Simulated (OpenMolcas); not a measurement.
# AlNH3 (SMILES [NH2][AlH]): a chain of runs, part 2 of 4

OpenMolcas 26.06.

## Step 4: The energy along one coordinate at CASPT2(3,3)/ANO-R1 (sfX2C, ipea shift 0.25 Eh, pt2 variant SS) (run 3)

step3.input

```
>>> EXPORT MOLCAS_PRINT=2
>>> COPY $CurrDir/step2.RasOrb $Project.RasOrb
>>> ForEach K in (1, 2, 3, 4, 5, 6, 7, 8, 9)

&GATEWAY
 COORD = $CurrDir/point$K.xyz
 BASIS = ANO-R1
 GROUP = NoSym

&SEWARD

&RASSCF
 FILEORB = $Project.RasOrb
 SPIN = 2
 NACTEL = 3 0 0
 INACTIVE = 10
 RAS2 = 3
 ORBLISTING = Nothing
 ORBAPPEAR = Compact

&CASPT2
 IMAGINARY = 0.2
 FROZEN = 6
>>> EndDo
```

On the command line:

```sh
$ export MOLCAS_MEM=1860
$ pymolcas step3.input > step3.log
```

Log:

```text
--- Start Module: gateway ---

                                              &GATEWAY

                       available to each process: 1.9 GB of memory, 1 thread

++    Symmetry information:
      ---------------------

                    Character Table for C1

                             E
                    a        1  x, y, xy, Rz, z, xz, Ry, yz, Rx, I
--

++    Basis set information:
      ----------------------

      Basis set label: N.ANO-R...3S2P1D.

      Electronic valence basis set:
      ------------------
      Associated Effective Charge   7.000000 au
      Associated Actual Charge      7.000000 au
      Nuclear Model: Finite nucleus - Gaussian distribution
        Gaussian exponent, Xi/bohr**(-2):  6.28656E+08

      Shell  nPrim  nBasis  Cartesian Spherical Contaminant
         s      13       3        X
         p       8       2        X
         d       4       1                 X

      Basis set label: AL.ANO-R...4S3P1D.

      Electronic valence basis set:
      ------------------
      Associated Effective Charge  13.000000 au
      Associated Actual Charge     13.000000 au
      Nuclear Model: Finite nucleus - Gaussian distribution
        Gaussian exponent, Xi/bohr**(-2):  4.43360E+08

      Shell  nPrim  nBasis  Cartesian Spherical Contaminant
         s      16       4        X
         p      11       3        X
         d       7       1                 X

      Basis set label: H.ANO-R...2S1P.

      Electronic valence basis set:
      ------------------
      Associated Effective Charge   1.000000 au
      Associated Actual Charge      1.000000 au
      Nuclear Model: Finite nucleus - Gaussian distribution
        Gaussian exponent, Xi/bohr**(-2):  2.12482E+09

      Shell  nPrim  nBasis  Cartesian Spherical Contaminant
         s       7       2        X
         p       4       1        X
--

++    Molecular structure info:
      -------------------------

                    ************************************************
                    **** Cartesian Coordinates / bohr, angstrom ****
                    ************************************************

     Center  Label                x              y              z                     x              y              z
        1      N1              -0.039968      -0.965888       0.320617             -0.021150      -0.511126       0.169663
        2      AL2              1.580945       1.575843       0.228279              0.836600       0.833900       0.120800
        3      H3               0.460999      -2.561762       1.228441              0.243950      -1.355626       0.650063
        4      H4              -1.728816      -1.196435      -0.534484             -0.914850      -0.633126      -0.282837
        5      H5               0.362449       3.857687      -1.351910              0.191800       2.041400      -0.715400

                    ***************************************
                    *    InterNuclear Distances / bohr    *
                    ***************************************

               1 N1            2 AL2           3 H3            4 H4            5 H5
    1 N1       0.000000
    2 AL2      3.016004        0.000000
    3 H3       1.903136        4.401633        0.000000
    4 H4       1.906976        4.384273        3.125270        0.000000
    5 H5       5.121148        3.031261        6.919339        5.530436        0.000000

                    *******************************************
                    *    InterNuclear Distances / angstrom    *
                    *******************************************

               1 N1            2 AL2           3 H3            4 H4            5 H5
    1 N1       0.000000
    2 AL2      1.596000        0.000000
    3 H3       1.007096        2.329244        0.000000
    4 H4       1.009128        2.320057        1.653822        0.000000
    5 H5       2.709995        1.604074        3.661556        2.926581        0.000000

                    **************************************
                    *    Valence Bond Angles / degree    *
                    **************************************
                          Atom centers                 Phi
                      3 H3       1 N1       4 H4       110.22
--

            Nuclear Potential Energy             49.74067971 au

--- Stop Module: gateway /rc=_RC_ALL_IS_WELL_ ---

--- Start Module: seward ---

                                              &SEWARD

                       available to each process: 1.9 GB of memory, 1 thread

               SEWARD will generate:
                  Multipole Moment integrals up to order  2
                  Kinetic Energy integrals
                  Nuclear Attraction integrals (finite nuclei - Gaussian type)
                  One-Electron Hamiltonian integrals
                  Velocity integrals
                  Relativistic X2C integrals
                  Orbital angular momentum around (  0.9358   0.6611   0.2269 )
                  Velocity quadrupole around (  0.9358   0.6611   0.2269 )
                  Atomic mean-field integrals
                  Two-Electron Repulsion integrals

                   Integrals are discarded if absolute value <: 1.00E-14
                   Integral cutoff threshold is set to       <: 1.00E-16

            Nuclear Potential Energy             49.74067971 au

      Basis set specifications :
      Symmetry species         a
      Basis functions           47

--- Stop Module: seward /rc=_RC_ALL_IS_WELL_ ---
--- Module seward spent 3 seconds ---

--- Start Module: rasscf ---

                                              &RASSCF

[... 95 lines left out ...]
      Convergence after 12 iterations
[... 12 lines left out ...]
      conf/sym  111     Coeff  Weight
[... 14 lines left out ...]
      RASSCF energy for state  1                   -298.56674133
[... 42 lines left out ...]
      Dipole Moment (debye):
[... 121 lines left out ...]
      Imaginary shift                            0.20
[... 51 lines left out ...]
      Total energy:            -298.7764794285
[... 260 lines left out ...]
                                         RASSCF iterations: Energy and convergence statistics
[... 21 lines left out ...]
      energy=    -298.587053
[... 11 lines left out ...]
++    Final optimization conditions:
[... 17 lines left out ...]
      Von Neumann Entropy (Root   1) =  0.55478
[... 108 lines left out ...]
 ###    WARNING: User changed nr of frozen orbitals.                         ###
[... 89 lines left out ...]
      Reference energy:        -298.5870532801
[... 196 lines left out ...]
      Nuclear repulsion energy =   43.33707841
[... 88 lines left out ...]
      printout of CI-coefficients larger than  0.05 for root  1
[... 9 lines left out ...]
      *                                                    Final results                                                     *
[... 19 lines left out ...]
::    RASSCF root number  1 Total energy:   -298.57706439
[... 95 lines left out ...]
      Spin density orbitals for root   1 are written to the SPDORB.1 file
[... 99 lines left out ...]
  FINAL CASPT2 RESULT:
[... 30 lines left out ...]
::    CASPT2 Root  1     Total energy:   -298.78681119
[... 253 lines left out ...]
      Note: transformation to natural orbitals
[... 8 lines left out ...]
      Natural orbitals and occupation numbers for root  1
[... 20 lines left out ...]
      Final state energy(ies):
[... 97 lines left out ...]
      Natural orbitals for root   1 are written to the RASORB.1 file
[... 72 lines left out ...]
 Compute H0 matrices for state    1
[... 35 lines left out ...]
      Reference weight:           0.93013
[... 268 lines left out ...]
      Convergence after 17 iterations
[... 12 lines left out ...]
      conf/sym  111     Coeff  Weight
[... 16 lines left out ...]
      RASSCF energy for state  1                   -298.48883936
[... 42 lines left out ...]
      Dipole Moment (debye):
[... 119 lines left out ...]
      Imaginary shift                            0.20
[... 51 lines left out ...]
      Total energy:            -298.6950615605
[... 260 lines left out ...]
                                         RASSCF iterations: Energy and convergence statistics
[... 21 lines left out ...]
      energy=    -298.494684
[... 11 lines left out ...]
++    Final optimization conditions:
[... 17 lines left out ...]
      Von Neumann Entropy (Root   1) =  0.70304
[... 108 lines left out ...]
 ###    WARNING: User changed nr of frozen orbitals.                         ###
[... 87 lines left out ...]
      Reference energy:        -298.4946839250
[... 196 lines left out ...]
      Nuclear repulsion energy =   29.83981978
[... 88 lines left out ...]
      printout of CI-coefficients larger than  0.05 for root  1
[... 9 lines left out ...]
      *                                                    Final results                                                     *
[... 19 lines left out ...]
::    RASSCF root number  1 Total energy:   -298.49578990
[... 97 lines left out ...]
      Spin density orbitals for root   1 are written to the SPDORB.1 file
[... 97 lines left out ...]
  FINAL CASPT2 RESULT:
[... 30 lines left out ...]
::    CASPT2 Root  1     Total energy:   -298.68013051
[... 253 lines left out ...]
      Note: transformation to natural orbitals
[... 8 lines left out ...]
      Natural orbitals and occupation numbers for root  1
[... 20 lines left out ...]
      Final state energy(ies):
[... 99 lines left out ...]
      Natural orbitals for root   1 are written to the RASORB.1 file
[... 72 lines left out ...]
 Compute H0 matrices for state    1
[... 33 lines left out ...]
      Reference weight:           0.94018
[... 268 lines left out ...]
      Convergence after 11 iterations
[... 12 lines left out ...]
      conf/sym  111     Coeff  Weight
[... 14 lines left out ...]
      RASSCF energy for state  1                   -298.49543296
[... 42 lines left out ...]
      Dipole Moment (debye):
[... 41 lines left out ...]
      Total       -0.6845   0.2185   0.3447   0.3415  -0.2202
--

      Natural Bond Order analysis for root number:  1

++    Natural Bond Order analysis
      ---------------------------
      Based on LoProp computed density
      -------------------------------------------------------------------------------------
      Atom A       Atom B       Bond Order
        AL2          H5             0.835
      -------------------------------------------------------------------------------------
      NBO located      1.671 electrons involved in    1 bonds.
      NBO located      0.998 non-bonded electrons on atom N1
      NBO located      0.995 non-bonded electrons on atom AL2
      NBO located      0.999 non-bonded electrons on atom AL2
      NBO located      1.000 non-bonded electrons on atom AL2
      NBO located      1.000 non-bonded electrons on atom AL2
      NBO located      0.999 non-bonded electrons on atom AL2
      The remaining    4.760 electrons are to be considered as diffuse
--

--

      Average orbitals are written to the RASORB file
      Natural orbitals for root   1 are written to the RASORB.1 file
      Spin density orbitals for root   1 are written to the SPDORB.1 file

--- Stop Module: rasscf /rc=_RC_ALL_IS_WELL_ ---
--- Module rasscf spent 1 second ---

--- Start Module: caspt2 ---

                                              &CASPT2

                       available to each process: 1.9 GB of memory, 1 thread

 ###############################################################################
 ###    WARNING: User changed nr of frozen orbitals.                         ###
 ###############################################################################

++    Wave function specifications:
      -----------------------------

      Number of closed shell electrons           8
      Number of electrons in active shells       3
      Max number of holes in RAS1 space          0
      Max number of electrons in RAS3 space      0
      Number of inactive orbitals                4
      Number of active orbitals                  3
      Number of secondary orbitals              34
      Spin quantum number                      0.5
      State symmetry                             1
      Number of CSFs                             8
      Number of CASSCF root(s) available         1
      CASPT2 state passed to geometry opt.       1
      A file JOBMIX will be created
      This is a CASSCF or RASSCF reference function
--

++    Orbital specifications:
      -----------------------

      Symmetry species                           1
                                                 a
      Frozen orbitals                            6
      Inactive orbitals                          4
      Active orbitals                            3
      Secondary orbitals                        34
      Deleted orbitals                           0
      Number of basis functions                 47
--

++    CASPT2 specifications:
      ----------------------

      Type of calculation                        SS-CASPT2
      Fock operator                              state-specific
      IPEA shift                                 0.25
      Real shift                                 0.00
      Imaginary shift                            0.20
      The input orbitals will be transformed to quasi-canonical
--

--------------------------------------------------------------------------------
 Estimated memory requirements:
  POLY3 :                   250248
  RHS:                      267648
  SIGMA :                   278560
  PRPCTL:                        0
 Available workspace:    232489406

++ CASPT2 computation for group   1

********************************************************************************
 Multi-State initialization phase begins for group   1
--------------------------------------------------------------------------------
********************************************************************************
 Compute H0 matrices for state    1
--------------------------------------------------------------------------------
--------------------------------------------------------------------------------
 H0 matrices have been computed.

********************************************************************************
  CASPT2 EQUATION SOLUTION
--------------------------------------------------------------------------------

  Total nr of CASPT2 parameters:
   Before reduction:       33625
   After  reduction:       29879

 Variance of |WF0>:       0.6205659469

 The contributions to the second order correlation energy in atomic units.
-----------------------------------------------------------------------------------------------------------------------------
  IT.      VJTU        VJTI        ATVX        AIVX        VJAI        BVAT        BJAT        BJAI        TOTAL       RNORM
-----------------------------------------------------------------------------------------------------------------------------
   1    -0.000002   -0.000088   -0.000002   -0.008066   -0.008030   -0.005998   -0.039032   -0.120495   -0.181713    0.003222
   2    -0.000002   -0.000095   -0.000002   -0.008072   -0.008041   -0.006112   -0.039095   -0.120626   -0.182043    0.000489
   3    -0.000002   -0.000096   -0.000002   -0.008074   -0.008043   -0.006113   -0.039092   -0.120629   -0.182050    0.000097
   4    -0.000002   -0.000096   -0.000002   -0.008073   -0.008043   -0.006112   -0.039091   -0.120625   -0.182044    0.000014
   5    -0.000002   -0.000096   -0.000002   -0.008073   -0.008043   -0.006112   -0.039091   -0.120625   -0.182044    0.000003
-----------------------------------------------------------------------------------------------------------------------------

  FINAL CASPT2 RESULT:

      Reference energy:        -298.4954329551
      E2 (Non-variational):      -0.1820437671
      Shift correction:          -0.0010899841
      E2 (Variational):          -0.1831337512
      Total energy:            -298.6785667063
      Residual norm:              0.0000002999
      Reference weight:           0.94035

      Contributions to the CASPT2 correlation energy
      Active & Virtual Only:         -0.0061136671
      One Inactive Excited:          -0.0471655280
      Two Inactive Excited:          -0.1287645719

++ Denominators, etc.
--------------------------------------------------------------------------------------------------------------
 Report on small energy denominators, large coefficients, and large energy contributions.
CASE  SYMM ACTIVE-MIX  NON-ACTIVE INDICES          DENOMINATOR     RHS VALUE       COEFFICIENT     CONTRIBUTION
ATVX     1  Mu1.0001  Se1.014                       0.28743962      0.00000000     -0.00000001     -0.00000000
AIVX     1  Mu1.0004  In1.007 Se1.022               2.19025551     -0.05759157      0.02584747     -0.00148860
BVATP    1  Mu1.0002  Se1.014 Se1.014               0.83217349      0.04784729     -0.05264073     -0.00251872
[... 14 lines of this table left out ...]
BJAIM    1  Se1.024 In1.008 Se1.028 In1.009         3.24372003     -0.08351750      0.02564998     -0.00214222
--

   (Skipping property calculation,
    use PROP keyword to activate)
--

  Total CASPT2 energies:
::    CASPT2 Root  1     Total energy:   -298.67856671

  A NEW JOBIPH FILE NAMED 'JOBMIX' IS PREPARED.
********************************************************************************
--- Stop Module: caspt2 /rc=_RC_ALL_IS_WELL_ ---

>>> END FOREACH

.##################.
.# Happy landing! #.
.##################.

    Timing: Wall=54.74 User=47.38 System=7.21
```

It took 56 s on 1 thread of Intel Xeon Platinum 8259CL at 2.50GHz (Skylake/Cascade Lake), shared host; peak memory 0.39 GiB.

The scan, from its lowest point:

```csv
Al2–N1 (Å),energy (kJ/mol)
1.596,53.4
1.774,0.0
1.951,26.3
2.217,122.1
2.572,267.2
3.015,305.6
3.547,306.4
4.257,308.3
5.321,310.5
```

[end of part 2 of 4]
